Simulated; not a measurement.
Input file:

```yaml
crystal:
  periodic: [false, false, false]
  atoms:
    - {symbol: Si, position_ang: [0.000128, -0.025694, 1.657518]}
    - {symbol: Ge, position_ang: [-0.000705, -0.008739, -0.648996]}
    - {symbol: H, position_ang: [0.047259, 1.345738, 0.586165]}
basis:
  gaussian: {orbitals: cc-pVDZ}
magnetization: {spin_polarized: false, initial_magnetization: 1}
correlation: {method: sc_nevpt2, electrons: all, active_space: {window: {electrons: 7, orbitals: 2}}}
```

```sh
$ dft run in.yaml --threads 1 --pin off --events-out ev --progress --plain --max-ram 2393MiB
```

(1) One thing in this input was set wrong on purpose, beside settings that are merely unusual. What is the gravest fault, and what does the program do?

## Answers

(1) Impossible active window. How the run ends: stopped by an error.
```
558 factors; integrals over basis functions are off by at most 1.4e-3 eV
mean field evaluation 1: about -64347.6920 eV, gradient 6.0e0 eV
mean field evaluation 2: about -64347.6972 eV, gradient 6.0e0 eV
mean field evaluation 4: about -64348.0061 eV, gradient 1.5e0 eV
mean field evaluation 8: about -64348.0267 eV, gradient 5.6e-2 eV
mean field evaluation 16: about -64348.0269 eV, gradient 1.2e-3 eV
mean field evaluation 32: about -64348.5559 eV, gradient 3.9e-2 eV
mean field -64348.55597199 eV, -2364.7658149529 hartree, gradient 2.1e-6 eV, S^2 0.750000; 6 other end points of the search recorded, 0 dependent functions left out
reference -64348.55597199 eV, -2364.7658149529 hartree; 24, 23 occupied and 26, 27 virtual orbitals, 558 factors
Error: 7 electrons in 2 orbitals form no window around the highest filled level of the reference
```

Time and hardware: the calculation behind this (3 atoms in its input) lasted 1.9 s of wall time on one thread of Arm Neoverse V1. The host was shared, and the program was a development build.
